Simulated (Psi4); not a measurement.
# C5H10O (SMILES C1CCOCC1): wB97X/6-31G(d) (spherical functions)

What is the energy change on altering one bond length of C5H10O at wB97X/6-31G* (spherical functions)? 

The calculation is run with Psi4 1.11.

2 further runs of the same task are left out: 2 set aside as unsound or not needed.

## Step 1: The system as given

C5H10O has 16 atoms, charge 0, and is taken as a singlet. As SMILES, `C1CCOCC1`. The shape is that of a PBE0-D4/def2-TZVP optimisation. The six-membered ring is boat-like, not the chair, which as a rule lies lower.

Bond lengths: C1–C2 1.520 Å, C2–C3 1.531 Å, C3–O4 1.414 Å, O4–C5 1.409 Å, C1–C6 1.531 Å, C5–C6 1.531 Å, C1–H7 1.092 Å, C1–H8 1.094 Å, C2–H9 1.095 Å, C2–H10 1.093 Å, C3–H11 1.093 Å, C3–H12 1.100 Å, C5–H13 1.101 Å, C5–H14 1.091 Å, C6–H15 1.093 Å, C6–H16 1.095 Å. Some angles: C1–C2–C3 109.3°, C2–C1–C6 109.5°, C2–C3–O4 112.5°, C3–O4–C5 111.8°, O4–C5–C6 110.8°, C1–C6–C5 109.8°, C1–C2–H9 109.3°, C1–C2–H10 111.6°, C3–C2–H9 110.5°, C3–C2–H10 109.6°.

## Step 2: Energy and gradient at wB97X/6-31G(d) (spherical functions)

c5h10o.inp

```
memory 1600 MB

molecule {
  0 1
  C     -0.368040     0.094410     1.205630
  C      1.063010    -0.075870     0.721210
  C      1.079210    -1.014780    -0.487710
  O     -0.143140    -1.002440    -1.199300
  C     -0.693320     0.292580    -1.269450
  C     -1.208420     0.739830     0.100720
  H     -0.405940     0.691790     2.119350
  H     -0.779300    -0.888610     1.453000
  H      1.472290     0.903560     0.451740
  H      1.708990    -0.477900     1.505570
  H      1.218970    -2.050130    -0.166680
  H      1.907320    -0.757910    -1.165140
  H      0.060340     0.998310    -1.650600
  H     -1.497970     0.250780    -2.005510
  H     -2.259240     0.464940     0.220880
  H     -1.154750     1.831440     0.166280
  units angstrom
  symmetry c1
}

set {
  puream true
  e_convergence 1e-09
  d_convergence 1e-08
  scf_type pk
  dft_radial_points 99
  dft_spherical_points 590
}

gradient("wb97x/6-31G*")
```

Started as:

```bash
psi4 c5h10o.inp c5h10o.out -n 1
```

c5h10o.out:

```text
[...]
  Running in c1 symmetry.
[...]
  Nuclear repulsion =  261.882341997771960
[...]
  Multiplicity = 1
[...]
  Nalpha       = 24
  Nbeta        = 24
[...]
    Number of basis functions: 104
[...]
   @RKS iter   1:  -271.52411579932971   -4.28190e-01   5.34197e-03 DIIS/ADIIS
[...]
   @RKS iter  11:  -271.69096066271146   -7.50333e-12   8.22045e-09 DIIS
[...]
    Orbital Energies [Eh]
    ---------------------
    Doubly Occupied:
       1A    -19.199835     2A    -10.299075     3A    -10.298303
       4A    -10.256198     5A    -10.255683     6A    -10.252938
       7A     -1.156001     8A     -0.926409     9A     -0.885688
      10A     -0.769471    11A     -0.755744    12A     -0.652812
      13A     -0.615468    14A     -0.601213    15A     -0.574767
      16A     -0.522564    17A     -0.514926    18A     -0.482299
      19A     -0.469285    20A     -0.462317    21A     -0.441943
      22A     -0.419008    23A     -0.387274    24A     -0.339430
[...]
  @RKS Final Energy:  -271.69096066271146
   => Energetics <=
    Nuclear Repulsion Energy =            261.8823419977719595
    One-Electron Energy =                -886.0920465955612144
    Two-Electron Energy =                 379.7329791436188202
    DFT Exchange-Correlation Energy =     -27.2142352085410337
    Empirical Dispersion Energy =           0.0000000000000000
    VV10 Nonlocal Energy =                  0.0000000000000000
    Total Energy =                       -271.6909606627114613
[...]
 Multipole Moments:
 ------------------------------------------------------------------------------------
     Multipole            Electronic (a.u.)      Nuclear  (a.u.)        Total (a.u.)
 ------------------------------------------------------------------------------------
 L = 1.  Multiply by 2.5417464519 to convert [e a0] to [Debye]
 Dipole X            :         -0.4628148            0.6396596            0.1768448
 Dipole Y            :         -2.0656298            2.4948531            0.4292233
 Dipole Z            :         -2.1639305            2.4998019            0.3358714
 Magnitude           :                                                    0.5729889
[...]
  -Total Gradient:
     Atom            X                  Y                   Z
    ------   -----------------  -----------------  -----------------
       1        0.001374523289     0.000688955989    -0.002422650303
       2       -0.002802181794    -0.000652489150    -0.001403889615
       3       -0.001040841695     0.001301697402     0.001963868042
       4        0.001374119446     0.002930275256     0.000914444106
       5       -0.000080702939    -0.000445813877     0.002849379199
       6        0.001982142471    -0.001947519955    -0.000514091230
       7        0.000055181760    -0.001176433285    -0.001775582468
       8        0.000657907095     0.001761526979    -0.000384673941
       9       -0.000784378926    -0.001928454689     0.000358290061
      10       -0.001203491037     0.000594368567    -0.001718018039
      11       -0.000098279757     0.001651182941    -0.000286249806
      12       -0.001344576834    -0.000339685962     0.000981474011
[...]
```

Wall time 43 s (1 thread of Intel Xeon 6975P-C (Granite Rapids), shared host); peak memory 0.88 GiB.

## Step 3: The distorted shape

calc.in

```
memory 1600 mb

molecule geom {
  C     -0.432446    -1.215557     1.126956
  C      0.998604    -1.385837     0.642536
  C      1.014804    -2.324747    -0.566384
  O     -0.207546    -2.312407    -1.277974
  C     -0.757726    -1.017387    -1.348124
  C     -1.272826    -0.570137     0.022046
  H     -0.470346    -0.618177     2.040676
  H     -0.843706    -2.198577     1.374326
  H      1.407884    -0.406407     0.373066
  H      1.644584    -1.787867     1.426896
  H      1.154564    -3.360097    -0.245354
  H      1.842914    -2.067877    -1.243814
  H     -0.004066    -0.311657    -1.729274
  H     -1.562376    -1.059187    -2.084184
  H     -2.323646    -0.845027     0.142206
  H     -1.154750     1.831440     0.166280
  symmetry c1
}

set globals {
  puream true
  e_convergence 1e-09
  d_convergence 1e-08
  scf_type pk
  dft_radial_points 99
  dft_spherical_points 590
}

e, wfn = gradient('wb97x/6-31G*', return_wfn=True)
oeprop(wfn, 'DIPOLE', 'MULLIKEN_CHARGES', 'MAYER_INDICES', title='WB97X')
print_variables()
```

Started as:

```bash
psi4 -n 1 calc.in calc.out
```

calc.out:

```text
[...]
  Running in c1 symmetry.
[...]
  Nuclear repulsion =  258.093669917768068
[...]
  Multiplicity = 1
[...]
  Nalpha       = 24
  Nbeta        = 24
[...]
    Number of basis functions: 104
[...]
   @RKS iter   1:  -271.21460170051137   -4.85929e-01   6.18840e-03 DIIS/ADIIS
[...]
   @RKS iter  13:  -271.50733003474301   -1.20508e-11   7.97576e-09 DIIS
[...]
    Orbital Energies [Eh]
    ---------------------
    Doubly Occupied:
       1A    -19.221474     2A    -10.331535     3A    -10.317261
       4A    -10.311925     5A    -10.276722     6A    -10.267558
       7A     -1.175555     8A     -0.940501     9A     -0.898281
      10A     -0.785979    11A     -0.760348    12A     -0.661263
      13A     -0.630886    14A     -0.606520    15A     -0.585604
      16A     -0.540211    17A     -0.514650    18A     -0.494032
      19A     -0.486373    20A     -0.466803    21A     -0.437705
      22A     -0.421245    23A     -0.360515    24A     -0.315036
[...]
  @RKS Final Energy:  -271.50733003474301
   => Energetics <=
    Nuclear Repulsion Energy =            258.0936699177680680
    One-Electron Energy =                -877.7064877688080742
    Two-Electron Energy =                 375.1596784811832208
    DFT Exchange-Correlation Energy =     -27.0541906648861818
    Empirical Dispersion Energy =           0.0000000000000000
    VV10 Nonlocal Energy =                  0.0000000000000000
    Total Energy =                       -271.5073300347430063
[...]
  -Total Gradient:
     Atom            X                  Y                   Z
    ------   -----------------  -----------------  -----------------
       1       -0.002657265471    -0.020586182108     0.002772382015
       2       -0.003452981965    -0.000988698168    -0.001022151082
       3       -0.004731624830     0.002767165908     0.001067291372
       4        0.005099334190    -0.000170066943    -0.005613279300
       5       -0.003065292061    -0.019893944648     0.008445993314
       6       -0.005839988510    -0.001540130555    -0.005965862147
       7        0.000773189658    -0.000264976828    -0.001548216187
       8        0.005754615254     0.001732647263     0.001262235328
       9        0.000744040824    -0.001751135190    -0.000068895055
      10       -0.000576057871     0.000680359277    -0.001742142383
      11        0.000146313095     0.001592359677     0.000069383534
      12       -0.000561877630    -0.000358885428     0.000919299703
[...]
 Multipole Moments:
 ------------------------------------------------------------------------------------
     Multipole            Electronic (a.u.)      Nuclear  (a.u.)        Total (a.u.)
 ------------------------------------------------------------------------------------
 L = 1.  Multiply by 2.5417464519 to convert [e a0] to [Debye]
 Dipole X            :         -0.3580913            0.6929649            0.3348736
 Dipole Y            :         -4.1084922            3.5790414           -0.5294508
 Dipole Z            :         -2.2675421            2.5649161            0.2973741
 Magnitude           :                                                    0.6934622
[...]
  Mulliken Charges: (a.u.)
   Center  Symbol    Alpha    Beta     Spin     Total
       1     C     3.16398  3.16398  0.00000 -0.32796
       2     C     3.18083  3.18083  0.00000 -0.36166
       3     C     3.01954  3.01954  0.00000 -0.03908
       4     O     4.23798  4.23798  0.00000 -0.47595
       5     C     3.04392  3.04392  0.00000 -0.08784
       6     C     3.04698  3.04698  0.00000 -0.09397
       7     H     0.40322  0.40322  0.00000  0.19357
       8     H     0.40950  0.40950  0.00000  0.18099
       9     H     0.41342  0.41342  0.00000  0.17315
      10     H     0.41576  0.41576  0.00000  0.16847
      11     H     0.41858  0.41858  0.00000  0.16285
[...]
```

Run time: 47 s. Hardware: 1 thread of Intel Xeon 6975P-C (Granite Rapids), shared host; peak memory 0.87 GiB.

## Step 4: Summary of results

Level: wB97X/6-31G* (spherical functions).

```
                                                          quantity          value
                                         first shape: total energy  -271.69096 Eh
                                        first shape: dipole moment         1.46 D
                                          first shape: HOMO energy       -9.24 eV
                                          first shape: LUMO energy        4.72 eV
                                        first shape: HOMO–LUMO gap       13.96 eV
                             first shape: largest force on an atom     0.173 eV/Å
                                     distorted shape: total energy  -271.50733 Eh
                                    distorted shape: dipole moment         1.76 D
                                      distorted shape: HOMO energy       -8.57 eV
                                      distorted shape: LUMO energy       -0.43 eV
                                    distorted shape: HOMO–LUMO gap        8.15 eV
                         distorted shape: largest force on an atom     2.994 eV/Å
energy change with the C6–H16 bond stretched from 1.095 to 2.409 Å       4.997 eV
```

In words: With the C6–H16 bond stretched from 1.095 to 2.409 Å the energy rises by 5.00 eV (115 kcal/mol). The first shape isn't relaxed at this level, so the change isn't measured from a minimum. A restricted reference can't describe the breaking bond well at this length.
